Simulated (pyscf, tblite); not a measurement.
## Routes from InH [singlet] + water (H₂O)

Candidate steps break at most two bonds and form at most two. Each was searched with GFN2-xTB (tblite) first. Single points on ωB97X-D3(BJ)/def2-SVP structures (PySCF, gas phase). Energies: ωB97M-D3(BJ)/def2-TZVP, kJ/mol, from the separated reactants, singlet surface; ΔG‡ with ideal gas, 1 atm, RRHO with modes under 100 cm⁻¹ raised to 100, one conformer, R ln 2 for chiral ones without a mode under 150 cm⁻¹.

```tsv
products	type	ΔE‡	ΔE	ΔG‡ 298 K	ΔG‡ 900 K	ν‡ (cm⁻¹)
HO–In [singlet] + H₂	four-centre exchange	15.6	-79.9	42.6	112.8	1343i
O=InH + H₂	concerted two-bond exchange	376.2	+183.4	383.2	445.9	1364i
```

Row 1: On the reactant side the descent ends in a bound adduct, 42.3 kJ/mol under the separated species and 48.3 kJ/mol under the saddle at ωB97X-D3(BJ)/def2-TZVP. Row 2: On the reactant side the descent ends in a bound adduct, 42.3 kJ/mol under the separated species and 417.6 kJ/mol under the saddle at ωB97X-D3(BJ)/def2-TZVP. 

Candidates for which no direct saddle was found, with how the search ended (this doesn't prove that none exists):
- HO–InH₂: search ended on a saddle between other species

Plain bond fissions and candidates not yet searched are not listed, and one of them may be faster. Each barrier is that of the saddle found; lower ones may exist. One closed-shell reference is unstable to symmetry breaking; treat the single-reference values with care. Elements past Kr carry the def2 core potentials, without spin-orbit coupling.
